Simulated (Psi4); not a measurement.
Intended: C$_{2}$H$_{6}$O, charge -1, doublet, at the geometry of the source list (a state made from the parent by changing its charge; the spin is typed, not shown lowest) (a gas-phase anion, which may not be bound at this level), CCSD/6-31G (Psi4).

Input for Psi4:
```
memory 2 GB

molecule mol {
-1 2
  C    -0.869300    0.226800    0.204600
  C     0.390900   -0.354800   -0.427200
  O     1.555500    0.358500   -0.078500
  H    -1.741900   -0.324600   -0.133500
  H    -0.980100    1.270700   -0.076700
  H    -0.816500    0.162100    1.290600
  H     0.493600   -1.413800   -0.145600
  H     0.333900   -0.291700   -1.516100
  H     1.633800    0.366700    0.882300
}

set basis 6-31g
set reference uhf

energy('ccssd')
print_variables()
```

What the program printed (banner, timings and long lists left out):

```
Traceback (most recent call last):
  File "psi4", line 375, in <module>
  File "<string>", line 30, in <module>
  File "site-packages/psi4/driver/driver.py", line 461, in energy
  File "site-packages/psi4/driver/task_planner.py", line 255, in task_planner
  File "site-packages/psi4/driver/driver_util.py", line 222, in negotiate_derivative_type
  File "site-packages/psi4/driver/driver_util.py", line 358, in highest_analytic_derivative_available

psi4.driver.p4util.exceptions.MissingMethodError: Method=ccssd is not available for any derivative level. Did you mean? ccd ccsd cisd qcisd lccsd

Printing out the relevant lines from the Psithon --> Python processed input file:
      H     1.633800    0.366700    0.882300
    ""","mol")
    core.IO.set_default_namespace("mol")
    core.set_global_option("BASIS", "6-31g")
    core.set_global_option("REFERENCE", "uhf")
--> energy('ccssd')
    print_variables()

!----------------------------------------------------------------------------------!
!                                                                                  !
!  Method=ccssd is not available for any derivative level. Did you mean? ccd ccsd  !
!     cisd qcisd lccsd                                                             !
!                                                                                  !
!----------------------------------------------------------------------------------!
```

Why isn't this the intended calculation, and what should change?

The method is misspelt. The program stops before any SCF cycle: `psi4.driver.p4util.exceptions.MissingMethodError: Method=ccssd is not available for any derivative level. Did you mean? ccd ccsd cisd qcisd lccsd`. Mend: ccsd.
```diff
-energy('ccssd')
+energy('ccsd')
 print_variables()
```
The mended run converges to -154.16132 Eh.
